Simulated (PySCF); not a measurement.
Complexes of ammonium

Gas-phase complexes of ammonium (charge +1), each in one structure from a short search with a few starts, optimised by PBE0-D3(BJ)/def2-SVPD or PBE0-D3(BJ)/def2-TZVPD; other ways of binding may lie lower. Energies in kcal/mol, wB97M-D3(BJ)/def2-TZVPD, counterpoise-corrected (PySCF): interaction is complex less parts frozen as they stand in it, binding adds what it costs to deform them. Contacts are written partner···ammonium; electrostatic, Pauli and orbital are terms of the uncorrected same energy, whose rest is dispersion or correlation.

3 other partners are left out, for which the search missed the form known or expected to bind best.

Frequency runs check only 3 of the 9 structures; an imaginary mode is left, so that the point isn't a minimum, in the complex with ammonia (482i cm⁻¹), the complex with C2HF (17i cm⁻¹).

Q: Order these partners of ammonium by binding energy, strongest first: acetonitrile, silanol, formic acid, ethylene, methanol, water, methanethiol, C2HF, ammonia.

A: acetonitrile (-28.1), ammonia (-26.3), methanol (-23.1), formic acid (-22.2), water (-20.6), silanol (-20.2), methanethiol (-17.3), ethylene (-12.2), C2HF (-9.4).
| partner | contact | distance (Å) | binding | interaction | electrostatic | Pauli | orbital |
| --- | --- | --- | --- | --- | --- | --- | --- |
| acetonitrile | N···H | 1.61 | -28.1 | -29.7 | -32.9 | 27.1 | -22.9 |
| ammonia | N···H | 1.31 | -26.3 | -48.4 | -52.7 | 74.1 | -68.8 |
| methanol | O···H | 1.52 | -23.1 | -25.1 | -29.5 | 28.4 | -22.8 |
| formic acid | O···H | 1.55 | -22.2 | -24.8 | -27.8 | 24.5 | -20.5 |
| water | O···H | 1.60 | -20.6 | -21.5 | -25.5 | 20.8 | -15.9 |
| silanol | O···H | 1.52 | -20.2 | -24.4 | -27.6 | 28.3 | -23.7 |
| methanethiol | S···H | 2.06 | -17.3 | -19.0 | -17.7 | 20.0 | -20.0 |
| ethylene | C···H | 2.14 | -12.2 | -13.2 | -11.4 | 12.9 | -13.1 |
| C2HF | C···H | 2.00 | -9.4 | -11.0 | -9.0 | 12.0 | -12.6 |

Run times: 12 timed runs behind this (inputs of 8 to 11 atoms) took 21 s to 5.1 min of wall time each (median 39 s), on one thread of various Arm Neoverse and Intel Xeon processors. The hosts were shared, so the times are rough.
